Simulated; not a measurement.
Ideal-gas functions of FH4PSi (`F[SiH2]P`) at 800 K and 1 bar, from a frequency run at PBE0-D4/def2-TZVP.

Molar mass 82.09 g/mol, point group C1 (symmetry number 1), electronic degeneracy 1, moments of inertia 29.335, 142.186, 161.665 u Å². Harmonic wavenumbers (cm⁻¹, unscaled): 125, 199, 447, 469, 652, 717, 759, 861, 905, 955, 1086, 2229, 2239, 2397, 2414.

Use S(trans) = R[1.5 ln M + 2.5 ln T − 1.1517]; rotational temperatures θ = 24.2544 K / I; S(rot) = R[ln(√π/σ · √(T³/θAθBθC)) + 1.5]; for each mode x = 1.438777 ν̃/T, S = R[x/(eˣ − 1) − ln(1 − e⁻ˣ)] and H = RT x/(eˣ − 1); 1 cm⁻¹ = 0.0119627 kJ/mol; R = 8.31446 J/(mol·K).

**Question.** By hand: the entropy, in J/(mol·K).

**Answer.** Translation 184.3. Rotation: θ = 0.8268, 0.1706, 0.15 K, giving 116.6. Vibration, mode by mode: 20.74, 16.90, 10.35, 9.97, 7.45, 6.75, 6.34, 5.46, 5.13, 4.77, 3.96, 0.77, 0.76, 0.60, 0.59, in all 100.5. Electronic 0.0. Sum 401.4 J/(mol·K).

**Question.** By hand: H − E and G − E in kJ/mol, counted from the electronic energy.

**Answer.** Zero-point energy ½ × 16454 × 0.0119627 = 98.4; thermal vibration 41.7; translation, rotation and pV give 4 RT = 26.6. H − E = 166.7 kJ/mol, and G − E = 166.7 − 800 × 401.4/1000 = -154.4 kJ/mol.

Vibration gives 25 % of the entropy, 20.7 J/(mol·K) of it from the mode under 150 cm⁻¹: soft modes count most, and the harmonic formula is weakest for them. The sum counts one conformer and one mirror image; others add a mixing term.

Wall times of runs on this molecule (7 atoms): PBE0-D4/def2-TZVP relaxation, 18 s; PBE0-D4/def2-TZVP vibrational analysis, 61 s. They ran on 2 threads of Arm Neoverse V1. The hosts were shared, and the program was a development build.
